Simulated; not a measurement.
Reaction: SO2 (SMILES O=S=O) → SO2 (parent SMILES S(=O)=O, triplet)
Each species at its own B3LYP-D3(BJ)/def2-TZVP minimum.

Total energies in hartree. Radicals and triplets start from unrestricted determinants; spin-orbit coupling is neglected. Cores are frozen in correlated methods. No relativity. The restricted determinant of O2S (O=S=O, singlet) is unstable towards broken spin symmetry in at least one set run. The UHF reference of O2S (parent SMILES O=S=O, triplet) is spin-contaminated (<S^2> up to 0.09 over the pure value in the sets run). The determinant of O2S (parent SMILES O=S=O, triplet) is a saddle point of the SCF energy; a lower one exists, which strains HF and MP2. The spin of O2S (parent SMILES O=S=O, triplet) was assumed, and the state is the lowest solution found for it.

| species | HF/cc-pV(T+d)Z | CCSD(T)/cc-pV(T+d)Z | HF/cc-pV(Q+d)Z | CCSD(T)/cc-pV(Q+d)Z | CCSDT(Q)/cc-pV(T+d)Z |
|---|---|---|---|---|---|
| 1: SO2 (sulfur dioxide, SMILES O=S=O) | -547.30154 | -547.98671 | -547.31959 | -548.05551 | -547.98962 |
| 2: SO2 (parent SMILES O=S=O, triplet) | -547.20468 | -547.86998 | -547.22239 | -547.93715 | -547.87427 |

Question: Work out the adiabatic triplet-singlet gap (0 K, harmonic B3LYP-D3(BJ) zero-point energies) in kJ/mol: take Hartree-Fock from cc-pV(Q+d)Z, extrapolate the CCSD(T) correlation energy as X^-3 (X = 3, 4), and add CCSDT(Q) - CCSD(T) in cc-pV(T+d)Z. The further terms named in the bracket sum to -0.00183 hartree. 1 hartree = 2625.5 kJ/mol.

Answer: 
Species 1: correlation (64·(-0.73592) - 27·(-0.68517))/37 = -0.77295; step -0.00291; E1 = -547.31959 + (-0.77295) + (-0.00291) = -548.09545
Species 2: correlation (64·(-0.71476) - 27·(-0.66530))/37 = -0.75085; step -0.00429; E2 = -547.22239 + (-0.75085) + (-0.00429) = -547.97753
-1·E1 +1·E2 -0.00183 = 0.11609 hartree = 304.8 kJ/mol.
